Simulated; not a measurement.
The input, for the program:

```yaml
crystal:
  periodic: [false, false, false]
  atoms:
    - {symbol: B, position_ang: [0.084376, 0.005225, -1.440702]}
    - {symbol: N, position_ang: [-0.080498, 0.013599, -0.171509]}
    - {symbol: Ga, position_ang: [-0.003878, -0.018825, 1.612211]}
basis:
  gaussian: {orbitals: cc-pVDZ}
magnetization: {spin_polarized: false, initial_magnetization: 3}
hamiltonian: {xc: hf}
output: {forces: true, orbitals: {seedname: orbitals}}
```

```sh
$ dft run in.yaml --threads 1 --pin off --events-out ev --progress --plain --max-ram 2393MiB
```

Output:

```
593 factors; integrals over basis functions are off by at most 1.2e-3 eV
mean field evaluation 1: about -54478.9896 eV, gradient 3.5e1 eV
mean field evaluation 2: about -54479.0661 eV, gradient 3.5e1 eV
mean field evaluation 4: about -54483.2409 eV, gradient 4.4e0 eV
mean field evaluation 8: about -54483.4278 eV, gradient 3.6e-1 eV
mean field evaluation 16: about -54483.4289 eV, gradient 4.3e-6 eV
mean field evaluation 32: about -54483.4263 eV, gradient 5.0e-2 eV
mean field evaluation 64: about -54483.4229 eV, gradient 2.2e-1 eV
mean field evaluation 96: about -54481.4065 eV, gradient 3.3e-1 eV
mean field evaluation 128: about -54479.5407 eV, gradient 1.2e1 eV
mean field evaluation 160: about -54480.7355 eV, gradient 2.4e0 eV
mean field evaluation 192: about -54480.9810 eV, gradient 5.3e0 eV
mean field evaluation 224: about -54483.4180 eV, gradient 1.2e0 eV
mean field evaluation 256: about -54470.0818 eV, gradient 9.4e0 eV
mean field evaluation 288: about -54481.8510 eV, gradient 6.0e-3 eV
mean field -54483.42893686 eV, -2002.2290832352 hartree, gradient 4.2e-6 eV, S^2 3.750000; 6 other end points of the search recorded, 0 dependent functions left out
the calculation of the forces begins
reference -54483.42893686 eV, -2002.2290832352 hartree; 23, 20 occupied and 32, 35 virtual orbitals, 593 factors
Total energy: -54483.42893686 eV, -2002.2290832352 hartree
Atom 0 at     0.084376     0.005225    -1.440702 Å, force    -0.404433     0.024487     2.785082 eV/Å
Atom 1 at    -0.080498     0.013599    -0.171509 Å, force     0.398161    -0.013343    -3.637365 eV/Å
Atom 2 at    -0.003878    -0.018825     1.612211 Å, force     0.006271    -0.011144     0.852283 eV/Å
Dipole moment:     0.057387    -0.008265     0.003280 e Å
```

Forces (eV/Å):
```
B   -0.404  0.024  2.785
N    0.398 -0.013 -3.637
Ga   0.006 -0.011  0.852
```

Ran on 1 thread of Arm Neoverse V2, shared host: 5.5 s wall, 0.11 GiB peak host memory.
